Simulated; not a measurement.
A rate constant, worked out

An elementary step of AlH₂ClO, singlet (AlH₂ClO ([OH][AlH][Cl]) → AlHO ([OH][Al]) + HCl; Al–Cl, Al–H broken or loosened, Cl–H formed or tightened). The start structure is the reactant molecule, and the electronic barrier above it is 3.177 eV by CCSD(T) at an estimated basis limit (MP2 extrapolated from triple and quadruple zeta, plus CCSD(T) − MP2 in triple zeta). Basis: def2-TZVPP and def2-QZVPP; cores frozen in the correlated methods. Extrapolation: Hartree–Fock as exp(−7.88 √X), correlation as X^−2.97. Harmonic wavenumbers at PBE0-D4/def2-TZVP, in cm⁻¹:

Start: 200, 379, 488, 506, 604, 684, 884, 2014, 3960.

Saddle: 1007i, 124, 297, 348, 358, 562, 871, 1488, 3939.

Problem. Work out the transition-state-theory rate constant at 500 K from these numbers alone (harmonic vibrations; rotation, path degeneracy and anharmonicity left out), and the Wigner tunnelling factor. Use 1 cm⁻¹ = 1.2398 × 10⁻⁴ eV and k_B = 8.617 × 10⁻⁵ eV/K.

Solution. Zero-point energies, half the sums: start 9719/2 cm⁻¹ = 0.6025 eV; saddle, real modes only, 7987/2 cm⁻¹ = 0.4951 eV.
Barrier with zero-point energy: 3.177 + 0.4951 − 0.6025 = 3.0696 eV.
k_BT = 0.04309 eV, so the barrier is 71.24 k_BT.
Vibrational partition functions from the zero-point level, ln q = −Σ ln(1 − exp(−hν/k_BT)): start 2.212, saddle 2.977.
k = (k_BT/h) exp(ln q‡ − ln q) exp(−E0/k_BT), with log₁₀(k_BT/h in s⁻¹) = 13.02: log₁₀ k = 13.02 + (0.765 − 71.24)/2.3026 = -17.59, so k ≈ 3 × 10^(-18) s⁻¹.
Wigner factor: 1 + (hν‡/k_BT)²/24 = 1 + (2.90)²/24 = 1.35. A change of 1 kcal/mol (0.043 eV) in the barrier would change k by a factor of 2.7 at this temperature.

T1 diagnostic: at most 0.018. The restricted Hartree–Fock reference is unstable towards an unrestricted one at one or more of these structures.

Labels in which every atom is bracketed show which atoms are joined, not bond orders.

For scale, one of the runs: CCSD(T)/def2-TZVPP, 143 basis functions, launched by `dft run in.yaml --threads 2 --pin off --events-out ev --progress --plain --max-ram 4352MiB`. Hardware: 2 CPU threads of an Arm Neoverse V2, shared host. Wall time 8.5 s; peak host memory 0.77 GiB.
